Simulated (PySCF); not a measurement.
Species: acetyl cyanide, C3H3NO.
Atom-mapped SMILES: `[CH3:1][C:2](=[O:3])[C:4]#[N:5]` (hydrogens: H6, H7, H8 on C1)

The same species was optimised twice, with GFN2-xTB and with PBE0-D3(BJ)/def2-SVP (PySCF), and the same property calculations (PySCF, gas phase) were run on both structures.

| coordinate | GFN2-xTB | PBE0-D3(BJ)/def2-SVP | change |
| --- | --- | --- | --- |
| C2–C4 (Å) | 1.459 | 1.483 | +0.024 |
| C4≡N5 (Å) | 1.144 | 1.158 | +0.014 |
| C1–H6 (Å) | 1.089 | 1.102 | +0.013 |
| C1–H7 (Å) | 1.089 | 1.102 | +0.013 |
| C1–H8 (Å) | 1.087 | 1.097 | +0.010 |
| C1–C2 (Å) | 1.502 | 1.496 | -0.006 |
| C2=O3 (Å) | 1.202 | 1.201 | -0.001 |
| C1–C2–C4 (°) | 111.9 | 115.0 | +3.1 |
| O3–C2–C4 (°) | 122.3 | 119.6 | -2.7 |
| C2–C4–N5 (°) | 178.8 | 179.7 | +0.9 |
| H6–C1–H7 (°) | 107.6 | 106.9 | -0.7 |
| C2–C1–H8 (°) | 110.1 | 109.5 | -0.6 |
| C2–C1–H7 (°) | 109.7 | 110.0 | +0.3 |
| H7–C1–H8 (°) | 110.0 | 110.4 | +0.4 |
| C2–C1–H6 (°) | 109.4 | 109.7 | +0.3 |

Rotational constants: A = 10124, B = 4291, C = 3071 MHz (GFN2-xTB) against A = 10254, B = 4154, C = 3012 MHz (PBE0-D3(BJ)/def2-SVP). Point groups within 0.08 Å: Cs and Cs. Atoms that the bonding makes alike are paired by their places after alignment.

On the GFN2-xTB structure: HOMO (eV) -8.82 [PBE0/pcSseg-1]; LUMO (eV) -2.55 [PBE0/pcSseg-1]; dipole (D) 3.30 [PBE0/pcSseg-1]; GIAO shielding of C1 (ppm) 149.4 [PBE0/pcSseg-1]; GIAO shielding of C2 (ppm) 5.1 [PBE0/pcSseg-1]; GIAO shielding of O3 (ppm) -396.4 [PBE0/pcSseg-1]; GIAO shielding of C4 (ppm) 69.5 [PBE0/pcSseg-1]; GIAO shielding of N5 (ppm) -43.6 [PBE0/pcSseg-1].

Problem. What do these properties become on the PBE0-D3(BJ)/def2-SVP structure?

Solution. 
```tsv
property	level	on GFN2-xTB	on PBE0-D3(BJ)/def2-SVP	change
HOMO (eV)	PBE0/pcSseg-1	-8.82	-8.83	-0.01
LUMO (eV)	PBE0/pcSseg-1	-2.55	-2.51	+0.04
dipole (D)	PBE0/pcSseg-1	3.30	3.53	+0.23
energy, GFN2-xTB geometry as zero (kcal/mol)	PBE0/pcSseg-1	0.0	-0.6	-0.6
GIAO shielding of C1 (ppm)	PBE0/pcSseg-1	149.4	149.8	+0.4
GIAO shielding of C2 (ppm)	PBE0/pcSseg-1	5.1	5.8	+0.7
GIAO shielding of O3 (ppm)	PBE0/pcSseg-1	-396.4	-393.1	+3.3
GIAO shielding of C4 (ppm)	PBE0/pcSseg-1	69.5	66.4	-3.1
GIAO shielding of N5 (ppm)	PBE0/pcSseg-1	-43.6	-43.5	+0.1
```

The heavy atoms differ by 0.040 Å rms after alignment. Among all bonds C2–C4 changes most (+0.024 Å). Changes are differences of the printed values. Neither structure is proved a minimum here.

Wall-clock times with 8 atoms in the input: PBE0/pcSseg-1 NMR shielding (2 runs), 4.6 to 8.9 s each; PBE0-D3(BJ)/def2-SVP geometry optimisation, 29 s. They ran on one thread of Arm Neoverse N1 (where recorded). The times give a sense of scale, and aren't a controlled comparison. Some hosts were shared with other jobs, which can slow a run.
